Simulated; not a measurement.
System: hydroxy(trimethyl)silane, C3H10OSi, charge 0, multiplicity 1. 
Geometry from a B3LYP-D3(BJ)/def2-TZVP optimisation:
SMILES: [Si](O)(C)(C)C
```xyz
15

Si    -0.0066    -0.0066     0.0338
C      1.8101     0.2824    -0.3267
C     -0.6654    -1.3271    -1.1220
C     -0.9803     1.5752    -0.1366
O     -0.2151    -0.4691     1.6190
H      1.9566     0.6240    -1.3546
H      2.3940    -0.6331    -0.2001
H      2.2264     1.0396     0.3411
H     -0.5693    -1.0183    -2.1661
H     -1.7212    -1.5271    -0.9271
H     -0.1200    -2.2676    -1.0078
H     -2.0356     1.4096     0.0894
H     -0.9111     1.9708    -1.1527
H     -0.6065     2.3388     0.5485
H      0.2134    -1.2748     1.9158
```
Charge 0, spin multiplicity 1.


Wanted: enthalpy of formation at 298 K (from the atomisation energy, B3LYP-D3(BJ)/def2-TZVP harmonic zero-point and thermal terms from the program, and the atoms' enthalpies of formation in the G2/97 table, which holds older values for B and Si; no spin-orbit terms, and no core term in the frozen-core levels), in kcal/mol. Correlated levels leave the core frozen unless marked. Open shells are spin-unrestricted. No spin-orbit coupling. Non-relativistic. The coupled-cluster limit lacks core correlation, which all-electron functionals hold. CBS marks a two-point X^-3 extrapolation of the correlation energy; Hartree-Fock from the larger set. The bracket is a focal-point correction in the basis named.

```json
[
 {"level": "HF/aug-cc-pV(Q+d)Z", "program": "unnamed code", "enthalpy of formation at 298 K (kcal/mol)": "218.0", "minus last row": "335.7"},
 {"level": "SVWN5/def2-TZVPD", "program": "unnamed code", "enthalpy of formation at 298 K (kcal/mol)": "-283.7", "minus last row": "-166.0"},
 {"level": "BLYP-D4/def2-TZVPD", "program": "unnamed code + dftd4", "enthalpy of formation at 298 K (kcal/mol)": "-103.9", "minus last row": "13.8"},
 {"level": "BLYP/def2-TZVPD", "program": "unnamed code", "enthalpy of formation at 298 K (kcal/mol)": "-88.6", "minus last row": "29.1"},
 {"level": "B3LYP-D3(BJ)/def2-TZVPD", "program": "unnamed code + dftd3", "enthalpy of formation at 298 K (kcal/mol)": "-114.1", "minus last row": "3.6"},
 {"level": "PBE0/STO-3G", "program": "unnamed code", "enthalpy of formation at 298 K (kcal/mol)": "-364.4", "minus last row": "-246.7"},
 {"level": "PBE0/6-31G*", "program": "unnamed code", "enthalpy of formation at 298 K (kcal/mol)": "-97.8", "minus last row": "19.9"},
 {"level": "PBE0/def2-TZVP", "program": "unnamed code", "enthalpy of formation at 298 K (kcal/mol)": "-106.2", "minus last row": "11.5"},
 {"level": "HSE06-D3(BJ)/def2-TZVPD", "program": "unnamed code + dftd3", "enthalpy of formation at 298 K (kcal/mol)": "-112.8", "minus last row": "4.9"},
 {"level": "LC-wPBE/def2-TZVPD", "program": "unnamed code", "enthalpy of formation at 298 K (kcal/mol)": "-108.2", "minus last row": "9.5"},
 {"level": "MP2/6-31G", "program": "unnamed code", "enthalpy of formation at 298 K (kcal/mol)": "103.3", "minus last row": "221.0"},
 {"level": "MP2/aug-cc-pV(T+d)Z", "program": "unnamed code", "enthalpy of formation at 298 K (kcal/mol)": "-104.4", "minus last row": "13.3"},
 {"level": "RI-MP2/aug-cc-pV(T+d)Z", "program": "unnamed code", "enthalpy of formation at 298 K (kcal/mol)": "-104.3", "minus last row": "13.4"},
 {"level": "RI-MP2/cc-pV(Q+d)Z", "program": "unnamed code", "enthalpy of formation at 298 K (kcal/mol)": "-117.5", "minus last row": "0.2"},
 {"level": "SCS-MP2/6-31G", "program": "unnamed code", "enthalpy of formation at 298 K (kcal/mol)": "100.8", "minus last row": "218.5"},
 {"level": "CCSD/cc-pV(Q+d)Z", "program": "unnamed code", "enthalpy of formation at 298 K (kcal/mol)": "-88.8", "minus last row": "28.9"},
 {"level": "CCSD(T)/cc-pV(T+d)Z", "program": "unnamed code", "enthalpy of formation at 298 K (kcal/mol)": "-85.3", "minus last row": "32.4"},
 {"level": "CCSD(T)/cc-pVTZ", "program": "unnamed code", "enthalpy of formation at 298 K (kcal/mol)": "-82.1", "minus last row": "35.6"},
 {"level": "RI-MP2/CBS(cc-pV(T+d)Z,cc-pV(Q+d)Z)+[CCSD(T)-MP2]/cc-pV(D+d)Z", "program": "unnamed code", "enthalpy of formation at 298 K (kcal/mol)": "-119.3", "minus last row": "-1.6"},
 {"level": "RI-MP2/CBS(cc-pV(T+d)Z,cc-pV(Q+d)Z)+[CCSD(T)-MP2]/cc-pV(Q+d)Z", "program": "unnamed code", "enthalpy of formation at 298 K (kcal/mol)": "-118.1", "minus last row": "-0.4"},
 {"level": "CCSD(T)/CBS(cc-pV(T+d)Z,cc-pV(Q+d)Z)", "program": "unnamed code", "enthalpy of formation at 298 K (kcal/mol)": "-117.7", "minus last row": "0.0"}
]
```
